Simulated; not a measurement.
Spin states of hydrogen chloride, started from a rough parent molecule geometry. Each multiplicity (1, 3) was relaxed separately, from its own PBE0/def2-TZVP geometry; that of the singlet:

```xyz
2

Cl     0.6391     0.0187     0.0054
H     -0.6391    -0.0187    -0.0054
```

Charge 0. Energies are electronic, without zero-point terms. Runs at multiplicity 5 are not shown (unconverged, doubtful or too high), so this orders the listed states alone. The multiplicity alone is fixed; the spatial state is the one that the search reached.

Results with frozen-core CCSD(T)/def2-TZVP (unrestricted):

```json
[
 {"state": "singlet", "ΔE (kcal/mol)": "0.0", "<S²> of the reference": "0.00", "point group": "C∞v", "bonding": "same bonds", "Hessian": "minimum"},
 {"state": "triplet", "ΔE (kcal/mol)": "101.6", "<S²> of the reference": "2.01", "point group": "C∞v", "bonding": "separated Cl + H (closest contact Cl···H 4.0 Å), [Cl].[H]", "Hessian": "shallow minimum of a very loose contact (lowest mode 56 cm⁻¹)"}
]
```

- singlet: Bonds (Å): Cl1–H2 1.279.
- triplet: Shortest distance (Å): Cl1···H2 4.00.

triplet: Which piece holds the spin is not read from the run.
triplet: Distances between the pieces and their soft modes are only loosely converged.
